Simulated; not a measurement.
# Nudged elastic band run: C3H5Cl2N

Input file:

```yaml
crystal:
  periodic: [false, false, false]
  atoms:
    - { symbol: C, position_ang: [0.743692, -1.854532, -0.061179] }
    - { symbol: "N", position_ang: [-0.382074, -0.818991, -0.04457] }
    - { symbol: C, position_ang: [0.080315, 0.421324, 0.020183] }
    - { symbol: C, position_ang: [-0.962222, 1.54709, 0.045586] }
    - { symbol: Cl, position_ang: [-0.730603, 2.657752, -1.42571] }
    - { symbol: Cl, position_ang: [-0.81475, 2.509239, 1.628507] }
    - { symbol: H, position_ang: [0.62722, -2.460245, -0.985377] }
    - { symbol: H, position_ang: [1.766114, -1.41906, -0.024541] }
    - { symbol: H, position_ang: [0.591637, -2.526735, 0.810467] }
    - { symbol: H, position_ang: [1.148697, 0.743001, 0.05955] }
    - { symbol: H, position_ang: [-2.002626, 1.144056, -0.002316] }
basis:
  gaussian: { orbitals: STO-3G }
hamiltonian:
  xc: pbe
neb:
  order_check: false
  images: 1
  f_tol: 0.05
  max_iterations: 60
  initial_path: idpp
  climbing: false
  final_atoms:
    - { symbol: C, position_ang: [0.34710774, -1.6484713, -0.02968185] }
    - { symbol: "N", position_ang: [1.30714427, -0.47718368, -0.30528362] }
    - { symbol: C, position_ang: [0.76553954, 0.72892885, -0.21025656] }
    - { symbol: C, position_ang: [-0.68683471, 1.12916283, 0.1382539] }
    - { symbol: Cl, position_ang: [-1.44119694, 2.04128204, -1.29512264] }
    - { symbol: Cl, position_ang: [-0.6893486, 2.16702812, 1.67999917] }
    - { symbol: H, position_ang: [0.93268405, -2.58209798, -0.14859933] }
    - { symbol: H, position_ang: [-0.05350635, -1.61042034, 1.00571283] }
    - { symbol: H, position_ang: [-0.49545609, -1.66259329, -0.7532529] }
    - { symbol: H, position_ang: [1.43528235, 1.59589382, -0.40485904] }
    - { symbol: H, position_ang: [-1.35601527, 0.26136993, 0.34369003] }
```

Run as:

```bash
$ dft run input.yaml --threads 1 --pin off --max-ram 2048MiB --backend cpu --events-out ev --progress --plain --runs-dir out
```

Output, in part (warnings, iteration lines, the closing report on the highest movable image, with atoms numbered from 0):

```
NEB end point (image 0): max|allowed force component| = 9.873e-3 eV/Å (the criterion of neb.relax_end_points is 1.000e-2)
NEB end point (image 2): max|allowed force component| = 1.260e-2 eV/Å (the criterion of neb.relax_end_points is 1.000e-2)
NEB iter   1: max|band force component| = 3.958e0 eV/Å  barrier→ = 2.9097 eV  barrier← = 2.7610 eV  Δτ_max = 0.1937 Å  (117 SCF iters)
NEB iter   2: max|band force component| = 3.010e0 eV/Å  barrier→ = 2.0686 eV  barrier← = 1.9199 eV  Δτ_max = 0.2000 Å  (33 SCF iters)
NEB iter   3: max|band force component| = 1.538e0 eV/Å  barrier→ = 1.5675 eV  barrier← = 1.4188 eV  Δτ_max = 0.1980 Å  (32 SCF iters)
NEB iter   4: max|band force component| = 1.654e0 eV/Å  barrier→ = 1.2425 eV  barrier← = 1.0938 eV  Δτ_max = 0.1002 Å  (27 SCF iters)
NEB iter   5: max|band force component| = 1.274e0 eV/Å  barrier→ = 1.0389 eV  barrier← = 0.8903 eV  Δτ_max = 0.2000 Å  (26 SCF iters)
NEB iter   6: max|band force component| = 6.651e-1 eV/Å  barrier→ = 0.6961 eV  barrier← = 0.5474 eV  Δτ_max = 0.1985 Å  (33 SCF iters)
NEB iter   7: max|band force component| = 6.569e-1 eV/Å  barrier→ = 0.4246 eV  barrier← = 0.2760 eV  Δτ_max = 0.1003 Å  (27 SCF iters)
NEB iter   8: max|band force component| = 3.559e-1 eV/Å  barrier→ = 0.2902 eV  barrier← = 0.1415 eV  Δτ_max = 0.1002 Å  (27 SCF iters)
NEB iter   9: max|band force component| = 2.963e-1 eV/Å  barrier→ = 0.1984 eV  barrier← = 0.0497 eV  Δτ_max = 0.1008 Å  (26 SCF iters)
NEB iter  10: max|band force component| = 4.733e-1 eV/Å  barrier→ = 0.1512 eV  barrier← = 0.0025 eV  Δτ_max = 0.0504 Å  (25 SCF iters)
NEB iter  11: max|band force component| = 1.206e-1 eV/Å  barrier→ = 0.1487 eV  barrier← = 0.0000 eV  Δτ_max = 0.0296 Å  (27 SCF iters)
NEB iter  12: max|band force component| = 8.821e-2 eV/Å  barrier→ = 0.1487 eV  barrier← = 0.0000 eV  Δτ_max = 0.0159 Å  (26 SCF iters)
NEB iter  13: max|band force component| = 7.623e-2 eV/Å  barrier→ = 0.1487 eV  barrier← = 0.0000 eV  Δτ_max = 0.0121 Å  (28 SCF iters)
NEB iter  14: max|band force component| = 2.494e-2 eV/Å  barrier→ = 0.1487 eV  barrier← = 0.0000 eV  Δτ_max = 0.0000 Å  (51 SCF iters)
Total energy: -29379.16336027 eV, -1079.6643395778 hartree
Atom 0 at    -0.077043    -1.680975    -0.049301 Å, force     0.006301     0.005985     0.002850 eV/Å
Atom 1 at     1.051880    -0.773059    -0.569652 Å, force    -0.007056    -0.012599     0.001626 eV/Å
Atom 2 at     0.853820     0.526265    -0.397599 Å, force     0.006223     0.005659    -0.004461 eV/Å
Atom 3 at    -0.343040     1.260470     0.250095 Å, force     0.002978     0.000195    -0.001323 eV/Å
Atom 4 at    -1.153707     2.360126    -1.010527 Å, force     0.002470    -0.001530     0.000860 eV/Å
Atom 5 at     0.249478     2.233564     1.718482 Å, force    -0.001784     0.001759     0.001259 eV/Å
Atom 6 at     0.223231    -2.726275    -0.263505 Å, force     0.001361     0.006378    -0.002493 eV/Å
Atom 7 at    -0.215468    -1.569237     1.047209 Å, force    -0.001610    -0.000019    -0.004500 eV/Å
Atom 8 at    -1.037275    -1.473536    -0.567559 Å, force    -0.001181    -0.002860     0.002007 eV/Å
Atom 9 at     1.652937     1.208033    -0.764555 Å, force    -0.006450    -0.001871     0.002915 eV/Å
Atom 10 at    -1.139414     0.577524     0.627514 Å, force    -0.001252    -0.001097     0.001260 eV/Å
Dipole moment:    -0.202233    -0.419094     0.083009 e Å
```

The forces met the threshold. The highest image is an end point: on this band no image between the ends rises above it. So few images can step over the top or miss a turn of the path. Limits of this set-up: minimal basis.

Final band (atoms are numbered from 1 in the order of the input):

```tsv
image	path coordinate (Å)	energy (kJ/mol)	dihedral C1–N2–C3–C4 (°)
0	0.00	0.0	-180
1	3.03	10.4	180
2	6.06	14.3	0
```

Time of the run: 38 s on 1 thread of Arm Neoverse V2, with other jobs on the host, peak memory 0.1 GiB.
